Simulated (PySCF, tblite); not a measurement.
Isomers of C5H5P, one GFN2-xTB conformer each. Single-point energies are computed at PBE0/pcSseg-1 (PySCF, gas phase, no added dispersion term), electronic only.

Task: Rank them by PBE0/pcSseg-1 energy, lowest first (kJ/mol).
A. `c1ccpcc1` (phosphabenzene)
B. `CC#CP1C=C1`

Result: A (0.0), B (335.6).

As drawn, the lower has an aromatic ring, which the higher lacks; the higher has a three-membered ring, a C≡C bond and a C=C bond outside aromatic rings, which the lower lacks. GFN2-xTB itself gives, in the same order: 0.0, 309.6. Both levels put the same isomer lowest.

Task: Which frontier levels, dipoles and rotational constants go with these structures?

Result: 
```csv
SMILES,"HOMO (eV, PBE0/pcSseg-1)",LUMO (eV),dipole (D),"A, B, C (MHz)"
c1ccpcc1,-7.20,-1.49,1.69,"5174, 3533, 2100"
CC#CP1C=C1,-6.99,-0.48,1.85,"9098, 1429, 1344"
```

Task: What happens when harmonic zero-point energies from GFN2-xTB frequencies are added?

Result: 
```csv
SMILES,ZPE (kJ/mol),electronic (kJ/mol),with ZPE (kJ/mol)
c1ccpcc1,214.3,0.0,0.0
CC#CP1C=C1,199.2,335.6,320.5
```

The zero-point energies span 15.1 kJ/mol. The order is unchanged.

Run times: of two of the runs behind this (PBE0/pcSseg-1 NMR shielding; inputs of 11 atoms), the shorter took 11 s of wall time and the longer 18 s, on one thread (processor not recorded).
